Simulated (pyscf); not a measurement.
# Routes from SnH₄ + ammonia (NH₃)

The steps listed break two or three bonds and form two; the first swaps a hydrogen of NH₃ on the way. Each was searched with GFN2-xTB (tblite) first. Optimised with ωB97X-D3(BJ)/def2-SVP in PySCF. Energies: ωB97M-D3(BJ)/def2-TZVP, kcal/mol, from the separated reactants, singlet surface; ΔG‡ with ideal gas, 1 atm, RRHO with modes under 100 cm⁻¹ raised to 100, one conformer, R ln 2 for chiral ones without a mode under 150 cm⁻¹.

| products | type | ΔE‡ | ΔE | ΔG‡ 298 K | ΔG‡ 900 K | ν‡ (cm⁻¹) |
|---|---|---|---|---|---|---|
| SnH₂ [singlet] + NH₃ + H₂ | multi-bond step | 33.3 | +22.8 | 43.3 | 59.5 | 232i |
| H₂N–SnH₃ + H₂ | four-centre exchange | 43.3 | +8.7 | 49.6 | 67.0 | 1511i |

Row 1: On the product side the descent ends in a bound adduct, 9.1 kcal/mol under the separated species and 18.0 kcal/mol under the saddle at ωB97X-D3(BJ)/def2-TZVP. Row 2: On the reactant side the descent ends in a complex (not fully relaxed), 4.1 kcal/mol under the separated species and 45.5 kcal/mol under the saddle at ωB97X-D3(BJ)/def2-TZVP. 

Plain bond fissions and candidates not yet searched are not listed, and one of them may be faster. Each barrier is that of the saddle found; lower ones may exist. Elements past Kr carry the def2 core potentials, without spin-orbit coupling.
